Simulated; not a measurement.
CHN, charge -1, doublet, at the geometry of the source list (a state made from the parent by changing its charge; the spin is typed, not shown lowest) (a gas-phase anion, which may not be bound at this level), atoms displaced at random by about 0.1 Å a coordinate; PBE0/cc-pVTZ.

The program was given this input:
Input:
```yaml
crystal:
  periodic: [false, false, false]
  atoms:
    - {symbol: C, position_ang: [1.17830970, 0.34965145, 0.19880719]}
    - {symbol: N, position_ang: [0.04840756, -0.00746091, -0.05875166]}
    - {symbol: H, position_ang: [-1.01540958, -0.13543584, 0.09171423]}
basis:
  gaussian:
    orbitals: cc-pVTZ
hamiltonian:
  xc: pbe0
total_charge: -1
magnetization: {spin_polarized: true, initial_magnetization: 1}
relax: {f_tol: 0.002}
```

The log (banner, timings and long lists left out):

```
Functional definition: PBE0
411 factors; their error is unknown
mean field evaluation 1: about -2536.6744 eV, gradient 1.1e1 eV
mean field evaluation 2: about -2534.9307 eV, gradient 2.3e1 eV
mean field evaluation 4: about -2537.3155 eV, gradient 4.7e-1 eV
mean field evaluation 8: about -2537.3193 eV, gradient 5.6e-2 eV
mean field evaluation 16: about -2537.3185 eV, gradient 6.6e-5 eV
mean field -2537.31846976 eV, -93.2447339076 hartree, gradient 1.5e-5 eV, S^2 0.755517; 1 other end points of the search recorded, 0 dependent functions left out
the calculation of the forces begins
reference -2537.31848851 eV, -93.2447345966 hartree; 8, 7 occupied and 66, 67 virtual orbitals, 411 factors
relax step   1: F+E_penalty+E_count = -2537.31846976 eV  Δ(F+E_penalty+E_count) = +0.000e0 eV  max|allowed force component| = 2.891e0 eV/Å  Δτ_max = 0.0000 Å  (43 SCF iters, accepted)
these checks for a lower state are left out or cut short: starts, cluster_reference, orbital_swaps, neighbouring_geometries, increment
411 factors; their error is unknown
mean field -2537.49814169 eV, -93.2513367291 hartree, gradient 1.5e-5 eV, S^2 0.756151; 0 other end points of the search recorded, 0 dependent functions left out
the calculation of the forces begins
reference -2537.49816056 eV, -93.2513374224 hartree; 8, 7 occupied and 66, 67 virtual orbitals, 411 factors
relax step   2: F+E_penalty+E_count = -2537.49814169 eV  Δ(F+E_penalty+E_count) = -1.797e-1 eV  max|allowed force component| = 1.721e0 eV/Å  Δτ_max = 0.0466 Å  (38 SCF iters, accepted)
these checks for a lower state are left out or cut short: starts, cluster_reference, orbital_swaps, neighbouring_geometries, increment
411 factors; their error is unknown
mean field evaluation 32: about -2536.4839 eV, gradient 1.4e1 eV
mean field -2537.80542878 eV, -93.2626293213 hartree, gradient 1.2e-5 eV, S^2 0.763772; 0 other end points of the search recorded, 0 dependent functions left out
the calculation of the forces begins
reference -2537.80545122 eV, -93.2626301461 hartree; 8, 7 occupied and 66, 67 virtual orbitals, 411 factors
relax step   3: F+E_penalty+E_count = -2537.80542878 eV  Δ(F+E_penalty+E_count) = -3.073e-1 eV  max|allowed force component| = 2.593e0 eV/Å  Δτ_max = 0.1933 Å  (42 SCF iters, accepted)
these checks for a lower state are left out or cut short: starts, cluster_reference, orbital_swaps, neighbouring_geometries, increment
411 factors; their error is unknown
mean field -2537.62893668 eV, -93.2561433563 hartree, gradient 9.4e-6 eV, S^2 0.762177; 0 other end points of the search recorded, 0 dependent functions left out
the calculation of the forces begins
reference -2537.62895741 eV, -93.2561441180 hartree; 8, 7 occupied and 66, 67 virtual orbitals, 411 factors
relax step   4: F+E_penalty+E_count = -2537.62893668 eV  Δ(F+E_penalty+E_count) = +1.765e-1 eV  max|allowed force component| = 1.578e0 eV/Å  Δτ_max = 0.1942 Å  (41 SCF iters, rejected (line search))
these checks for a lower state are left out or cut short: starts, cluster_reference, orbital_swaps, neighbouring_geometries, increment
411 factors; their error is unknown
mean field -2537.88060015 eV, -93.2653918182 hartree, gradient 1.1e-5 eV, S^2 0.761235; 0 other end points of the search recorded, 0 dependent functions left out
the calculation of the forces begins
reference -2537.88062194 eV, -93.2653926190 hartree; 8, 7 occupied and 66, 67 virtual orbitals, 411 factors
relax step   5: F+E_penalty+E_count = -2537.88060015 eV  Δ(F+E_penalty+E_count) = -7.517e-2 eV  max|allowed force component| = 4.492e-1 eV/Å  Δτ_max = 0.0497 Å  (37 SCF iters, accepted)
these checks for a lower state are left out or cut short: starts, cluster_reference, orbital_swaps, neighbouring_geometries, increment
411 factors; their error is unknown
mean field evaluation 64: about -2537.8825 eV, gradient 2.2e-5 eV
mean field -2537.88248942 eV, -93.2654612475 hartree, gradient 2.2e-5 eV, S^2 0.761800; 0 other end points of the search recorded, 0 dependent functions left out
the calculation of the forces begins
reference -2537.88251135 eV, -93.2654620534 hartree; 8, 7 occupied and 66, 67 virtual orbitals, 411 factors
relax step   6: F+E_penalty+E_count = -2537.88248942 eV  Δ(F+E_penalty+E_count) = -1.889e-3 eV  max|allowed force component| = 5.988e-2 eV/Å  Δτ_max = 0.0048 Å  (37 SCF iters, accepted)
these checks for a lower state are left out or cut short: starts, cluster_reference, orbital_swaps, neighbouring_geometries, increment
411 factors; their error is unknown
mean field -2537.88266594 eV, -93.2654677346 hartree, gradient 1.8e-5 eV, S^2 0.761674; 0 other end points of the search recorded, 0 dependent functions left out
the calculation of the forces begins
reference -2537.88268782 eV, -93.2654685388 hartree; 8, 7 occupied and 66, 67 virtual orbitals, 411 factors
relax step   7: F+E_penalty+E_count = -2537.88266594 eV  Δ(F+E_penalty+E_count) = -1.765e-4 eV  max|allowed force component| = 4.297e-2 eV/Å  Δτ_max = 0.0035 Å  (38 SCF iters, accepted)
these checks for a lower state are left out or cut short: starts, cluster_reference, orbital_swaps, neighbouring_geometries, increment
411 factors; their error is unknown
mean field -2537.88289089 eV, -93.2654760014 hartree, gradient 1.9e-5 eV, S^2 0.761658; 0 other end points of the search recorded, 0 dependent functions left out
the calculation of the forces begins
reference -2537.88291273 eV, -93.2654768041 hartree; 8, 7 occupied and 66, 67 virtual orbitals, 411 factors
relax step   8: F+E_penalty+E_count = -2537.88289089 eV  Δ(F+E_penalty+E_count) = -2.249e-4 eV  max|allowed force component| = 7.301e-2 eV/Å  Δτ_max = 0.0041 Å  (38 SCF iters, accepted)
these checks for a lower state are left out or cut short: starts, cluster_reference, orbital_swaps, neighbouring_geometries, increment
411 factors; their error is unknown
[...]
relax step   9: F+E_penalty+E_count = -2537.88321230 eV  Δ(F+E_penalty+E_count) = -3.214e-4 eV  max|allowed force component| = 8.668e-2 eV/Å  Δτ_max = 0.0044 Å  (38 SCF iters, accepted)
relax step  10: F+E_penalty+E_count = -2537.88366121 eV  Δ(F+E_penalty+E_count) = -4.489e-4 eV  max|allowed force component| = 1.017e-1 eV/Å  Δτ_max = 0.0051 Å  (36 SCF iters, accepted)
relax step  11: F+E_penalty+E_count = -2537.88425314 eV  Δ(F+E_penalty+E_count) = -5.919e-4 eV  max|allowed force component| = 1.155e-1 eV/Å  Δτ_max = 0.0058 Å  (35 SCF iters, accepted)
[...]
the calculation of the forces begins
reference -2537.88500499 eV, -93.2655536930 hartree; 8, 7 occupied and 66, 67 virtual orbitals, 411 factors
relax step  12: F+E_penalty+E_count = -2537.88498325 eV  Δ(F+E_penalty+E_count) = -7.301e-4 eV  max|allowed force component| = 1.265e-1 eV/Å  Δτ_max = 0.0063 Å  (36 SCF iters, accepted)
these checks for a lower state are left out or cut short: starts, cluster_reference, orbital_swaps, neighbouring_geometries, increment
411 factors; their error is unknown
mean field -2537.88581924 eV, -93.2655836162 hartree, gradient 2.4e-5 eV, S^2 0.761539; 0 other end points of the search recorded, 0 dependent functions left out
the calculation of the forces begins
reference -2537.88584096 eV, -93.2655844146 hartree; 8, 7 occupied and 66, 67 virtual orbitals, 411 factors
relax step  13: F+E_penalty+E_count = -2537.88581924 eV  Δ(F+E_penalty+E_count) = -8.360e-4 eV  max|allowed force component| = 1.332e-1 eV/Å  Δτ_max = 0.0065 Å  (36 SCF iters, accepted)
these checks for a lower state are left out or cut short: starts, cluster_reference, orbital_swaps, neighbouring_geometries, increment
411 factors; their error is unknown
mean field evaluation 128: about -2537.8867 eV, gradient 2.5e-5 eV
mean field -2537.88670480 eV, -93.2656161602 hartree, gradient 2.5e-5 eV, S^2 0.761454; 0 other end points of the search recorded, 0 dependent functions left out
the calculation of the forces begins
reference -2537.88672652 eV, -93.2656169583 hartree; 8, 7 occupied and 66, 67 virtual orbitals, 411 factors
relax step  14: F+E_penalty+E_count = -2537.88670480 eV  Δ(F+E_penalty+E_count) = -8.856e-4 eV  max|allowed force component| = 1.345e-1 eV/Å  Δτ_max = 0.0065 Å  (36 SCF iters, accepted)
these checks for a lower state are left out or cut short: starts, cluster_reference, orbital_swaps, neighbouring_geometries, increment
411 factors; their error is unknown
mean field -2537.88757298 eV, -93.2656480651 hartree, gradient 2.5e-5 eV, S^2 0.761352; 0 other end points of the search recorded, 0 dependent functions left out
the calculation of the forces begins
reference -2537.88759470 eV, -93.2656488632 hartree; 8, 7 occupied and 66, 67 virtual orbitals, 411 factors
relax step  15: F+E_penalty+E_count = -2537.88757298 eV  Δ(F+E_penalty+E_count) = -8.682e-4 eV  max|allowed force component| = 1.304e-1 eV/Å  Δτ_max = 0.0063 Å  (36 SCF iters, accepted)
these checks for a lower state are left out or cut short: starts, cluster_reference, orbital_swaps, neighbouring_geometries, increment
411 factors; their error is unknown
mean field -2537.56786032 eV, -93.2538988414 hartree, gradient 2.1e-5 eV, S^2 0.754750; 0 other end points of the search recorded, 0 dependent functions left out
the calculation of the forces begins
reference -2537.56787745 eV, -93.2538994710 hartree; 8, 7 occupied and 66, 67 virtual orbitals, 411 factors
relax step  16: F+E_penalty+E_count = -2537.56786032 eV  Δ(F+E_penalty+E_count) = +3.197e-1 eV  max|allowed force component| = 4.423e0 eV/Å  Δτ_max = 0.1787 Å  (46 SCF iters, rejected (line search))
these checks for a lower state are left out or cut short: starts, cluster_reference, orbital_swaps, neighbouring_geometries, increment
411 factors; their error is unknown
mean field -2537.89101437 eV, -93.2657745337 hartree, gradient 3.8e-5 eV, S^2 0.760347; 0 other end points of the search recorded, 0 dependent functions left out
the calculation of the forces begins
reference -2537.89103591 eV, -93.2657753254 hartree; 8, 7 occupied and 66, 67 virtual orbitals, 411 factors
relax step  17: F+E_penalty+E_count = -2537.89101437 eV  Δ(F+E_penalty+E_count) = -3.441e-3 eV  max|allowed force component| = 2.237e-2 eV/Å  Δτ_max = 0.0372 Å  (36 SCF iters, accepted)
these checks for a lower state are left out or cut short: starts, cluster_reference, orbital_swaps, neighbouring_geometries, increment
411 factors; their error is unknown
mean field evaluation 160: about -2537.8907 eV, gradient 2.1e-3 eV
mean field -2537.89074621 eV, -93.2657646791 hartree, gradient 2.4e-5 eV, S^2 0.760335; 0 other end points of the search recorded, 0 dependent functions left out
the calculation of the forces begins
reference -2537.89076777 eV, -93.2657654714 hartree; 8, 7 occupied and 66, 67 virtual orbitals, 411 factors
relax step  18: F+E_penalty+E_count = -2537.89074621 eV  Δ(F+E_penalty+E_count) = +2.682e-4 eV  max|allowed force component| = 1.282e-1 eV/Å  Δτ_max = 0.0040 Å  (38 SCF iters, rejected (line search))
these checks for a lower state are left out or cut short: starts, cluster_reference, orbital_swaps, neighbouring_geometries, increment
411 factors; their error is unknown
mean field -2537.89102388 eV, -93.2657748833 hartree, gradient 2.3e-5 eV, S^2 0.760322; 0 other end points of the search recorded, 0 dependent functions left out
the calculation of the forces begins
reference -2537.89104542 eV, -93.2657756747 hartree; 8, 7 occupied and 66, 67 virtual orbitals, 411 factors
relax step  19: F+E_penalty+E_count = -2537.89102388 eV  Δ(F+E_penalty+E_count) = -9.512e-6 eV  max|allowed force component| = 1.575e-4 eV/Å  Δτ_max = 0.0006 Å  (29 SCF iters, accepted)
411 factors; their error is unknown
mean field -2537.89102388 eV, -93.2657748833 hartree, gradient 2.6e-5 eV, S^2 0.760322; 1 other end points of the search recorded, 0 dependent functions left out
the calculation of the forces begins
reference -2537.89104542 eV, -93.2657756747 hartree; 8, 7 occupied and 66, 67 virtual orbitals, 411 factors
Total energy: -2537.89104542 eV, -93.2657756747 hartree
Atom 0 at     1.049217     0.382079     0.307559 Å, force    -0.000013    -0.000045    -0.000081 eV/Å
Atom 1 at     0.093146    -0.118012    -0.283840 Å, force    -0.000007     0.000082     0.000157 eV/Å
Atom 2 at    -0.931056    -0.057313     0.208051 Å, force     0.000019    -0.000037    -0.000076 eV/Å
Dipole moment:    -0.232643    -0.092934    -0.089648 e Å
```
